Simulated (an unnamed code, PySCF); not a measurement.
Species: C2H3N, charge 0, multiplicity 3. 
Coordinates optimised at B3LYP-D3(BJ)/def2-TZVP (unnamed code):
```
C
H 1 1.0922
H 1 1.0922 2 109.57
H 1 1.1026 2 108.57 3 118.41
C 1 1.4755 2 110.86 4 118.92
N 5 1.2819 1 123.35 2 -119.04
```
Charge 0, spin multiplicity 3.

Total electronic energies in hartree. Conventions: valence correlation only, UHF/UKS for unpaired electrons, spin-orbit terms neglected. Non-relativistic unless marked X2C. CBS(X,Y): correlation extrapolated as X^-3; Hartree-Fock from the larger set. The bracket is a focal-point correction in the basis named.

```csv
level,program,energy (Eh)
HF/aug-cc-pVTZ,unnamed code,-131.84277
RI-HF/aug-cc-pVQZ,unnamed code,-131.85030
RI-HF/cc-pVQZ,unnamed code,-131.84972
BLYP-D4/def2-TZVPD,unnamed code + dftd4,-132.60122
TPSS-D3(BJ)/def2-TZVPD,PySCF + dftd3,(withheld)
PBE0-D4/def2-TZVPD,unnamed code + dftd4,-132.47942
BHLYP/def2-TZVPD,unnamed code,(withheld)
r2SCANh-D4/def2-TZVPD,unnamed code + dftd4,-132.55817
LC-wPBE-D4/def2-TZVPD,unnamed code + dftd4,(withheld)
wB97X-V/def2-TZVPD,unnamed code,-132.59045
MP2/cc-pwCVTZ,unnamed code,-132.30410
RI-MP2/cc-pVTZ,unnamed code,-132.29543
SCS-MP2/6-31G*,unnamed code,-132.14175
X2C-CCSD(T)/cc-pVTZ-DK,unnamed code,-132.41270
"RI-MP2/CBS(aug-cc-pVTZ,aug-cc-pVQZ)+[CCSD(T)-MP2]/aug-cc-pVTZ",unnamed code,-132.4182
```

Fill in the missing entries.


- TPSS-D3(BJ)/def2-TZVPD, energy (Eh): -132.66997
- BHLYP/def2-TZVPD, energy (Eh): -132.56097
- LC-wPBE-D4/def2-TZVPD, energy (Eh): -132.54509
